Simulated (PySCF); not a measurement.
# Electric properties by functional and basis

Species: trans-2-butenoic acid, C4H6O2.
Geometry (PBE0-D3(BJ)/def2-SVP, Å), atoms numbered from 1 in this order:
```
atom  x, y, z in Å
C1     2.0106    0.2804   -0.2348
C2     0.5395    0.3846   -0.0484
C3    -0.3062   -0.6527    0.0099
C4    -1.7624   -0.5225    0.1944
O5    -2.5220   -1.4578    0.2517
O6    -2.1868    0.7501    0.2935
H7     2.5433    0.7311    0.6194
H8     2.3420   -0.7620   -0.3421
H9     2.3299    0.8439   -1.1273
H10    0.1174    1.3915    0.0490
H11    0.0413   -1.6857   -0.0787
H12   -3.1466    0.6993    0.4134
```

PySCF, dipoles from the SCF density, polarisabilities from static response with core orbitals frozen. The structure is a single PBE0-D3(BJ)/def2-SVP conformer in the gas phase; no vibrational or solvent corrections.

The anisotropy is √(½[(α1 − α2)² + (α2 − α3)² + (α3 − α1)²]).

```json
{"level": "LDA/def2-SVPD", "μ (D)": "2.962", "α (Å³)": "9.35", "anisotropy (Å³)": "6.34"}
{"level": "PBE/def2-SVPD", "μ (D)": "2.884", "α (Å³)": "9.27", "anisotropy (Å³)": "6.32"}
{"level": "B3LYP/def2-SVPD", "μ (D)": "2.963", "α (Å³)": "8.98", "anisotropy (Å³)": "6.01"}
{"level": "PBE0/def2-SVPD", "μ (D)": "2.960", "α (Å³)": "8.87", "anisotropy (Å³)": "5.93"}
{"level": "BHandHLYP/def2-SVPD", "μ (D)": "3.075", "α (Å³)": "8.62", "anisotropy (Å³)": "5.71"}
{"level": "CAM-B3LYP/def2-SVPD", "μ (D)": "2.975", "α (Å³)": "8.82", "anisotropy (Å³)": "5.78"}
{"level": "wB97X-D/def2-SVPD", "μ (D)": "2.972", "α (Å³)": "8.82", "anisotropy (Å³)": "5.74"}
{"level": "LC-wPBE/def2-SVPD", "μ (D)": "2.903", "α (Å³)": "8.60", "anisotropy (Å³)": "5.54"}
{"level": "HF/def2-SVPD", "μ (D)": "3.276", "α (Å³)": "8.31", "anisotropy (Å³)": "5.43"}
{"level": "PBE0/6-31G*", "μ (D)": "2.623", "α (Å³)": "7.18", "anisotropy (Å³)": "6.21"}
{"level": "PBE0/def2-SVP", "μ (D)": "2.673", "α (Å³)": "7.40", "anisotropy (Å³)": "5.97"}
{"level": "PBE0/def2-TZVP", "μ (D)": "2.850", "α (Å³)": "8.45", "anisotropy (Å³)": "6.03"}
```

The dipole runs from 2.62 D (PBE0/6-31G*) to 3.28 D (HF/def2-SVPD). No reference polarisability is at hand; against PBE0 in the largest diffuse basis at hand (def2-SVPD) the other PBE0 rows deviate by 6-31G* -19%, def2-SVP -17%, def2-TZVP -5%. In one basis (def2-SVPD) the functionals order the polarisability from HF (lowest) to LDA (highest), a spread of 13%. With PBE0 the polarisability is 7.68 Å³ without diffuse functions (mean of 6-31G*, def2-SVP and def2-TZVP) and 8.87 Å³ with them (def2-SVPD).

Time and hardware: 12 timed runs behind this (inputs of 12 atoms) took 9.7 s to 1.8 min of wall time each (median 69 s), on one thread of Arm Neoverse V1 or Intel Xeon Platinum 8488C (where recorded). Of these: TDDFT PBE0/6-31G*, 9.7 s; TDDFT PBE0/def2-SVP, 12 s; TDDFT LDA/def2-SVPD, 60 s; TDDFT PBE0/def2-SVPD, 77 s; TDDFT PBE/def2-SVPD, 91 s; TDDFT LC-wPBE/def2-SVPD, 1.8 min. Each time covers all that its run computed. Some hosts were shared with other jobs, which can slow a run.
